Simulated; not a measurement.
in.yaml

```yaml
crystal:
  periodic: [false, false, false]
  atoms:
    - {symbol: N, position_ang: [0.000000, -0.217686, 2.533891]}
    - {symbol: Na, position_ang: [0.000000, 0.071033, -1.708904]}
    - {symbol: H, position_ang: [0.000000, 1.404878, 3.765951]}
basis:
  gaussian: {orbitals: 6-31G}
magnetization: {spin_polarized: false, initial_magnetization: 1}
correlation: {method: sc_nevpt2, electrons: outside_noble_gas}
scf: {lower_state_search: off}
output: {forces: true}
```

```sh
$ dft run in.yaml --threads 1 --pin off --events-out ev --progress --plain --max-ram 2393MiB
```

(1) One thing in this input was set wrong on purpose, beside settings that are merely unusual. What is the gravest fault, and what does the program do?

Results:

(1) Method needs an active space. How the run ends: refused.
```
Error: this correlation method needs an active space: name one as the reference
```

Time and hardware: the CCSD(T)/6-31G run behind this (3 atoms in its input) lasted 0.03 s of wall time on one thread of AMD EPYC 7B13. The host was shared, and the program was a development build.
